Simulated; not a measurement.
Ideal-gas functions of `[F][Mg][SH]` at 600 K and 1 bar, from a frequency run at PBE0-D4/def2-TZVP.

Molar mass 76.38 g/mol, point group Cs (symmetry number 1), electronic degeneracy 1, moments of inertia 1.762, 206.665, 208.427 u Å². Harmonic wavenumbers (cm⁻¹, unscaled): 123, 133, 373, 545, 774, 2699.

Use S(trans) = R[1.5 ln M + 2.5 ln T − 1.1517]; rotational temperatures θ = 24.2544 K / I; S(rot) = R[ln(√π/σ · √(T³/θAθBθC)) + 1.5]; for each mode x = 1.438777 ν̃/T, S = R[x/(eˣ − 1) − ln(1 − e⁻ˣ)] and H = RT x/(eˣ − 1); 1 cm⁻¹ = 0.0119627 kJ/mol; R = 8.31446 J/(mol·K).

Problem. By hand: the entropy, in J/(mol·K).

Solution. Translation 177.5. Rotation: θ = 13.7653, 0.1174, 0.1164 K, giving 104.0. Vibration, mode by mode: 18.50, 17.85, 9.51, 6.66, 4.27, 0.10, in all 56.9. Electronic 0.0. Sum 338.4 J/(mol·K).

Problem. By hand: H − E and G − E in kJ/mol, counted from the electronic energy.

Solution. Zero-point energy ½ × 4647 × 0.0119627 = 27.8; thermal vibration 15.8; translation, rotation and pV give 4 RT = 20.0. H − E = 63.6 kJ/mol, and G − E = 63.6 − 600 × 338.4/1000 = -139.4 kJ/mol.

Vibration gives 17 % of the entropy, 36.3 J/(mol·K) of it from the modes under 150 cm⁻¹: soft modes count most, and the harmonic formula is weakest for them. The sum counts one conformer and one mirror image; others add a mixing term.

Wall-clock times of runs on this molecule (4 atoms): PBE0-D4/def2-TZVP relaxation, 4.3 s; PBE0-D4/def2-TZVP vibrational analysis, 8 s. They ran on 4 threads of Arm Neoverse V2. The hosts were shared with other jobs. The program was a development build.
